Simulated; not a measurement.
Molecule: C₄H₇, charge 0, multiplicity 2. SMILES: C1C[CH]C1
Geometry from a B3LYP-D3(BJ)/def2-TZVP optimisation:
```
C
H 1 1.0889
H 1 1.0889 2 108.68
C 1 1.5609 2 114.43 3 -129.29
H 4 1.0965 1 114.95 2 125.51
H 4 1.0965 5 106.82 1 128.82
C 4 1.4977 5 115.85 6 130.74
H 7 1.0814 4 132.74 5 -63.15
C 7 1.4977 8 132.74 4 180.00
H 9 1.0965 7 115.85 8 -63.15
H 9 1.0965 10 106.82 7 -130.74
```
Charge 0, spin multiplicity 2.

Wanted: atomisation energy, in kcal/mol. Set-up: open shells spin-unrestricted; atomisation electronic, to ground-state atoms; valence correlation only; spin-orbit terms left out; non-relativistic; six Cartesian d functions in 6-31G* and its kin unless marked 5d; dispersion terms only where a functional's name holds one. CBS(X,Y): correlation extrapolated as X^-3; Hartree-Fock from the larger set. The bracket is a focal-point correction in the basis named. Ab initio and DFT rows: single points at B3LYP-D3(BJ) geometries.

```json
[
 {"species": "[CH]1CCC1", "coefficient": "-1", "E at B3LYP/6-31G*, Eh": "-156.54517", "E at PBE0/def2-TZVPD, Eh": "-156.40692"},
 {"species": "C atom", "coefficient": "+4", "E at B3LYP/6-31G*, Eh": "-37.84628", "E at PBE0/def2-TZVPD, Eh": "-37.80543"},
 {"species": "H atom", "coefficient": "+7", "E at B3LYP/6-31G*, Eh": "-0.50027", "E at PBE0/def2-TZVPD, Eh": "-0.50104"}
]
```

Coupled cluster is a level with limits of its own, used here on species with T1 under 0.025 (0.045 for open shells) and stable references: RI-MP2/CBS(cc-pVTZ,cc-pVQZ)+[CCSD(T)-MP2]/cc-pVDZ. Value to compare with, RI-MP2/CBS(cc-pVTZ,cc-pVQZ)+[CCSD(T)-MP2]/cc-pVDZ: 1040.4 kcal/mol. 1 Eh = 627.5095 kcal/mol.

Task: Work the quantity out at each level, and compare with RI-MP2/CBS(cc-pVTZ,cc-pVQZ)+[CCSD(T)-MP2]/cc-pVDZ.

Result: 
- B3LYP/6-31G*: the sum of coefficient times E is 1.65816 Eh, or 1040.51 kcal/mol. Result: 1040.5 kcal/mol. Its difference against RI-MP2/CBS(cc-pVTZ,cc-pVQZ)+[CCSD(T)-MP2]/cc-pVDZ is 0.1 kcal/mol.
- PBE0/def2-TZVPD: the sum of coefficient times E is 1.67792 Eh, or 1052.91 kcal/mol. Result: 1052.9 kcal/mol. Its difference against RI-MP2/CBS(cc-pVTZ,cc-pVQZ)+[CCSD(T)-MP2]/cc-pVDZ is 12.5 kcal/mol.
